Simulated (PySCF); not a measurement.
**doublet NO3 at 6 levels**

We compute a comparison of 6 runs (UHF/STO-3G, UHF/3-21G, UB3LYP/6-31G*, U-wB97M-V/aug-cc-pVDZ, U-wB97X/aug-cc-pVDZ, UB2PLYP/aug-cc-pVDZ) of doublet NO3. The job is set up through a Python script.

The calculation is run with PySCF 2.14.0.

3 further runs of the same task are left out: 3 set aside as unsound or not needed.

**1. The molecule**

The species is NO3 (4 atoms), meant as a doublet with charge 0. As SMILES of the parent species, `O=[N+]([O-])[O-]`. The coordinates come from a GFN2-xTB relaxation. That shape belongs to the parent species and isn't relaxed for this state.

Bond lengths: O1–N2 1.235 Å, N2–O3 1.235 Å, N2–O4 1.235 Å. Angles: O1–N2–O3 120.0°, O1–N2–O4 120.0°, O3–N2–O4 120.0°.

**2. A single-point energy at UHF/STO-3G (run 1)**

Input file calc.py:

```python
from pyscf import gto, scf

mol = gto.M(
    atom=[
    ('O', (0.295750, 0.520330, 1.080370)),
    ('N', (-0.005970, -0.003400, 0.003140)),
    ('O', (0.467940, -1.101740, -0.303400)),
    ('O', (-0.757710, 0.584820, -0.780120)),
],
    spin=1,
    basis='sto-3g',
    max_memory=1860,
    verbose=4,
)

myscf = scf.UHF(mol)
myscf.conv_tol = 1e-10
myscf.kernel()
if not myscf.converged:
    myscf = myscf.newton().run(myscf.mo_coeff, myscf.mo_occ)

energy = myscf.e_tot
print('E = %.10f Eh' % energy)
```

Run with:

```sh
OMP_NUM_THREADS=1 python calc.py
```

Standard output:

```text
PySCF version 2.14.0

[INPUT] num. atoms = 4
[INPUT] num. electrons = 31
[INPUT] charge = 0
[INPUT] spin (= nelec alpha-beta = 2S) = 1
[INPUT] symmetry False subgroup None
[INPUT] Mole.unit = angstrom
[INPUT] Symbol           X                Y                Z      unit          X                Y                Z       unit  Magmom
[INPUT]  1 O      0.295750000000   0.520330000000   1.080370000000 AA    0.558886501340   0.983281194395   2.041603413196 Bohr   0.0
[INPUT]  2 N     -0.005970000000  -0.003400000000   0.003140000000 AA   -0.011281664964  -0.006425068824   0.005933740031 Bohr   0.0
[INPUT]  3 O      0.467940000000  -1.101740000000  -0.303400000000 AA    0.884278442729  -2.081986860478  -0.573342906193 Bohr   0.0
[INPUT]  4 O     -0.757710000000   0.584820000000  -0.780120000000 AA   -1.431864381844   1.105149632168  -1.474213144296 Bohr   0.0

nuclear repulsion = 119.490016774468
number of shells = 12
number of NR pGTOs = 60
number of NR cGTOs = 20
basis = sto-3g
ecp = {}

[... 81 lines left out ...]
converged SCF energy = -274.932211474785  <S^2> = 0.75784554  2S+1 = 2.0078302
E = -274.9322114748 Eh
```

It took 0.48 s on 1 thread of Arm Neoverse V2, shared host; peak memory 0.099 GiB.

**3. The energy at UHF/3-21G (run 2)**

Input file job.py:

```python
from pyscf import gto

mol = gto.M(
    atom='''
O      0.558887     0.983281     2.041603
N     -0.011282    -0.006425     0.005934
O      0.884278    -2.081987    -0.573343
O     -1.431864     1.105150    -1.474213
''',
    unit='bohr',
    max_memory=1860,
    spin=1,
    verbose=3,
    basis='3-21g',
)

mf = mol.UHF()
mf.conv_tol = 1e-10
mf.kernel()
if not mf.converged:
    mf = mf.newton().run(mf.mo_coeff, mf.mo_occ)

e_tot = mf.e_tot
print('Final energy', e_tot)
```

Run with:

```sh
OMP_NUM_THREADS=1 python job.py
```

Standard output:

```text
converged SCF energy = -277.128799681616  <S^2> = 0.77214343  2S+1 = 2.0220222
Final energy -277.1287996816162
```

It took 0.66 s on 1 thread of Arm Neoverse V2, shared host; peak memory 0.12 GiB.

Runs 3 to 4 aren't shown in full; the table further down has their settings and results.

**4. The energy at U-wB97X/aug-cc-pVDZ (run 5)**

Input file job.py:

```python
from pyscf import gto, dft

mol = gto.M(
    atom='''
O      0.558887     0.983281     2.041603
N     -0.011282    -0.006425     0.005934
O      0.884278    -2.081987    -0.573343
O     -1.431864     1.105150    -1.474213
''',
    spin=1,
    verbose=4,
    unit='bohr',
    basis='aug-cc-pvdz',
    max_memory=1860,
)

ks = dft.UKS(mol)
ks.xc = 'wb97x'
ks.conv_tol = 1e-10
ks.grids.level = 5
ks.kernel()
if not ks.converged:
    ks = ks.newton().run(ks.mo_coeff, ks.mo_occ)

e_tot = ks.e_tot
print('E = %.10f Eh' % e_tot)
```

Run with:

```sh
OMP_NUM_THREADS=1 python job.py
```

Standard output:

```text
PySCF version 2.14.0

[INPUT] num. atoms = 4
[INPUT] num. electrons = 31
[INPUT] charge = 0
[INPUT] spin (= nelec alpha-beta = 2S) = 1
[INPUT] symmetry False subgroup None
[INPUT] Mole.unit = bohr
[INPUT] Symbol           X                Y                Z      unit          X                Y                Z       unit  Magmom
[INPUT]  1 O      0.295750263879   0.520329897131   1.080369781346 AA    0.558887000000   0.983281000000   2.041603000000 Bohr   0.0
[INPUT]  2 N     -0.005970177294  -0.003399963580   0.003140137570 AA   -0.011282000000  -0.006425000000   0.005934000000 Bohr   0.0
[INPUT]  3 O      0.467939765718  -1.101740073832  -0.303400049641 AA    0.884278000000  -2.081987000000  -0.573343000000 Bohr   0.0
[INPUT]  4 O     -0.757709797937   0.584820194648  -0.780119923642 AA   -1.431864000000   1.105150000000  -1.474213000000 Bohr   0.0

nuclear repulsion = 119.490025116457
number of shells = 32
number of NR pGTOs = 140
number of NR cGTOs = 92
basis = aug-cc-pvdz
ecp = {}

[... 33 lines left out ...]
WARN: HOMO -0.352704353580385 >= LUMO -0.352704353580386
[... 66 lines left out ...]
converged SCF energy = -280.195577366265  <S^2> = 0.75766786  2S+1 = 2.0076532
E = -280.1955773663 Eh
```

Wall time 33 s (1 thread of Arm Neoverse V2, shared host); peak memory 0.47 GiB.

**5. A single-point energy at UB2PLYP/aug-cc-pVDZ (run 6)**

Input file calc.py:

```python
from pyscf import gto, dft, mp

mol = gto.M(
    atom=[
    ('O', (0.295750, 0.520330, 1.080370)),
    ('N', (-0.005970, -0.003400, 0.003140)),
    ('O', (0.467940, -1.101740, -0.303400)),
    ('O', (-0.757710, 0.584820, -0.780120)),
],
    basis='aug-cc-pvdz',
    spin=1,
    max_memory=1860,
    verbose=3,
)

calc0 = dft.UKS(mol)
calc0.xc = '0.53*HF + 0.47*B88, 0.73*LYP'
calc0.conv_tol = 1e-10
calc0.grids.level = 5
calc0.kernel()
if not calc0.converged:
    calc0 = calc0.newton().run(calc0.mo_coeff, calc0.mo_occ)

pt = mp.MP2(calc0, frozen=4).run()
e_tot = calc0.e_tot + 0.27 * pt.e_corr
print('PT2 part  %.8f' % (0.27 * pt.e_corr))
print(f'total energy: {e_tot:.8f} hartree')
```

Run with:

```sh
OMP_NUM_THREADS=1 python calc.py
```

Standard output:

```text
converged SCF energy = -279.781054017503  <S^2> = 0.76835381  2S+1 = 2.0182704
E(UMP2) = -280.826834020035  E_corr = -1.04578000253235
E(SCS-UMP2) = -280.76284186176  E_corr = -0.981787844257627
PT2 part  -0.28236060
total energy: -280.06341462 hartree
```

It took 32 s on 1 thread of Arm Neoverse V2, shared host; peak memory 0.46 GiB.

**6. All runs side by side**

```tsv
run	level	integration grid	nlc grid	energy (Eh)	dipole moment (D)	HOMO energy (eV)	LUMO energy (eV)	wall time
1	UHF/STO-3G	–	–	-274.932211	0.03	-8.12	0.02	0.48 s
2	UHF/3-21G	–	–	-277.128800	0.03	-12.43	-3.21	0.66 s
3	UB3LYP/6-31G* (spherical functions)	5	–	-280.211530	0.02	-10.00	-6.48	11 s
4	U-wB97M-V/aug-cc-pVDZ	5	1	-280.196361	0.02	-13.04	-4.61	92 s
5	U-wB97X/aug-cc-pVDZ	5	–	-280.195577	0.02	-13.07	-4.60	33 s
6	UB2PLYP/aug-cc-pVDZ	5	–	-280.063415	0.03	-11.56	-5.39	32 s
```

**7. Summary of results**

| quantity | value |
| --- | --- |
| run 6: total energy | -280.06341 Eh |
| run 6: dipole moment (SCF part) | 0.03 D |
| run 6: HOMO energy (SCF part's orbitals) (highest over α and β) | -11.56 eV |
| run 6: LUMO energy (SCF part's orbitals) (lowest over α and β) | -5.39 eV |
| run 6: ⟨S²⟩ | 0.768 |

In words: Totals of different functionals can't be ranked against each other. In run 1 the basis is minimal, so the values are rough. All runs together took 2.8 min, the longest 92 s.
